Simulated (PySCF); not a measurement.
Isomers of C5H9P, mass 100.044 u with the commonest isotopes. Method: CAM-B3LYP/def2-SVPD in PySCF (dipole) on a GFN2-xTB geometry, gas phase. One conformer each, none proved a minimum here; rigid rotors.

Question: Order these by dipole moment, largest first.
A. `[CH2:1]=[CH:2][PH:3][CH:4]1[CH2:5][CH2:6]1` with C1–C2–P3–C4 121°, C2–P3–C4–C5 96°
B. `C#CP(=C)(C)C`
C. `P#CC(C)(C)C`

Answer: B (3.31 D), C (1.50 D), A (1.19 D).

Question: Order these by radius of gyration √(Σ m r²/M), smallest first.
A. `[CH:1]#[C:2][CH2:3][PH:4][CH2:5][CH3:6]` with C2–C3–P4–C5 -61°, C3–P4–C5–C6 -49°
B. `CC(C)(C)C#P`
C. `C#CP(=C)(C)C`
D. `[CH2:1]=[CH:2][PH:3][CH:4]1[CH2:5][CH2:6]1` with C1–C2–P3–C4 121°, C2–P3–C4–C5 96°

Answer: C (1.746 Å), A (1.864 Å), B (1.888 Å), D (1.936 Å).

Question: Order these by rotational constant B, largest first.
A. `C#CP(=C)(C)C`
B. `[CH2:1]=[CH:2][PH:3][CH:4]1[CH2:5][CH2:6]1` with C1–C2–P3–C4 121°, C2–P3–C4–C5 96°
C. `CC(C)(C)C#P`
D. `[CH:1]#[C:2][CH2:3][PH:4][CH2:5][CH3:6]` with C2–C3–P4–C5 -61°, C3–P4–C5–C6 -49°

Answer: A (2297 MHz), D (2054 MHz), C (1679 MHz), B (1540 MHz).

```
      SMILES  point group  Ia (u·Å²)  Ib (u·Å²)  Ic (u·Å²)      κ  μa (D)  μb (D)  μc (D)
 CC(C)(C)C#P          C3v     110.86     300.98     301.04  -1.00    1.50    0.00    0.00
C#CP(=C)(C)C            –     148.26     220.01     241.82  -0.69    0.22    3.18    0.87
   C=CPC1CC1           C1      66.67     328.26     355.37  -0.96    0.27    0.84    0.80
     C#CCPCC           C1     136.05     246.04     313.37  -0.58    0.56    0.86    0.78
```

Cost: 4 timed runs behind this (TDDFT CAM-B3LYP/def2-SVPD; inputs of 15 atoms) took 23 to 71 s of wall time each, on one thread of Intel Xeon 6975P-C or Intel Xeon Platinum 8488C (where recorded). Some hosts were shared, so the times are rough.
